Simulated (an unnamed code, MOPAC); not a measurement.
Pair of molecules: HCl (SMILES Cl) (first 2 atoms) with HCl (SMILES Cl); geometry from B3LYP-D3(BJ)/def2-TZVP, rigid monomers moved along the line of their centres of mass till Cl1···H4 is 2.24 Å.
(charge 0, multiplicity 1):
```json
[
 {"atom": "Cl", "x (Å)": "0.1615", "y (Å)": "0.4701", "z (Å)": "0.0703"},
 {"atom": "H", "x (Å)": "-0.6097", "y (Å)": "-0.4458", "z (Å)": "-0.3928"},
 {"atom": "Cl", "x (Å)": "-0.6369", "y (Å)": "-0.8900", "z (Å)": "3.1936"},
 {"atom": "H", "x (Å)": "-0.2174", "y (Å)": "-0.2446", "z (Å)": "2.1607"}
]
```

Monomers are frozen at their geometry in the pair; levels with a basis set take the counterpoise correction.

Correlated levels freeze the cores. CBS: X⁻³ extrapolation of the correlation energy, Hartree–Fock from the larger set. The state reached by PM3 isn't checked.

The values were computed with the unnamed code; MOPAC for PM3 (differences of heats of formation). Values without a source in brackets are computed.

Q: Give the interaction energy at the level HF/aug-cc-pV(T+d)Z.

A: 1.6 kcal/mol

Q: What interaction energy does PM3 give?

A: -1.7 kcal/mol

Q: Give the interaction energy at the level MP2/CBS(aug-cc-pV(T+d)Z, aug-cc-pV(Q+d)Z) + ΔCCSD(T)/aug-cc-pV(T+d)Z.

A: -1.3 kcal/mol
